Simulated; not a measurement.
Input file:

```yaml
crystal:
  periodic: [false, false, false]
  atoms:
    - {symbol: C, position_ang: [0.000000, 0.000000, 0.000000]}
    - {symbol: Na, position_ang: [0.000000, 0.000000, 6.075000]}
basis:
  gaussian: {orbitals: def2-SVPD}
magnetization: {spin_polarized: false, initial_magnetization: 7}
hamiltonian: {pseudopotentials: {relativity: scalar}}
correlation: {active_space: {window: {electrons: 9, orbitals: 6}, states: [{multiplicity: 4, weights: [1, 1, 0.5, 1]}], root: 0}}
```

```sh
$ dft run in.yaml --threads 1 --pin off --events-out ev --progress --plain --max-ram 2393MiB
```

(1) What does the program do with this input?

## Answers

(1) Stopped by an error. The input was made wrong on purpose (far too many unpaired electrons), so the run isn't a sound calculation of what was asked.
```
574 factors; integrals over basis functions are off by at most 1.6e-7 eV
mean field evaluation 1: about -5321.0978 eV, gradient 2.3e1 eV
mean field evaluation 2: about -5322.5903 eV, gradient 2.3e1 eV
mean field evaluation 4: about -5383.2949 eV, gradient 2.0e1 eV
mean field evaluation 8: about -5393.2355 eV, gradient 7.4e0 eV
mean field evaluation 16: about -5395.0146 eV, gradient 3.0e-1 eV
mean field evaluation 32: about -5395.1596 eV, gradient 2.4e-1 eV
mean field evaluation 64: about -5395.1600 eV, gradient 8.4e-2 eV
mean field evaluation 96: about -5395.1601 eV, gradient 1.6e-2 eV
mean field evaluation 128: about -5395.1612 eV, gradient 6.2e-2 eV
mean field evaluation 160: about -5395.1505 eV, gradient 7.3e-1 eV
mean field evaluation 192: about -5395.1609 eV, gradient 1.9e-1 eV
mean field evaluation 224: about -5395.1601 eV, gradient 2.8e-3 eV
mean field evaluation 256: about -5376.3394 eV, gradient 3.0e1 eV
mean field evaluation 288: about -5384.6778 eV, gradient 1.5e1 eV
mean field evaluation 320: about -5379.3425 eV, gradient 1.6e1 eV
mean field -5395.16355176 eV, -198.2686035540 hartree, gradient 7.9e-7 eV, S^2 15.750000; 17 other end points of the search recorded, 0 dependent functions left out
reference -5395.16355176 eV, -198.2686035540 hartree; 12, 5 occupied and 26, 33 virtual orbitals, 574 factors
Error: 9 electrons in 6 orbitals form no window around the highest filled level of the reference
```

A run of the calculation behind this (2 atoms in its input) lasted 2.3 s of wall time on one thread of Arm Neoverse V1. The host was shared with other jobs. The program was a development build.
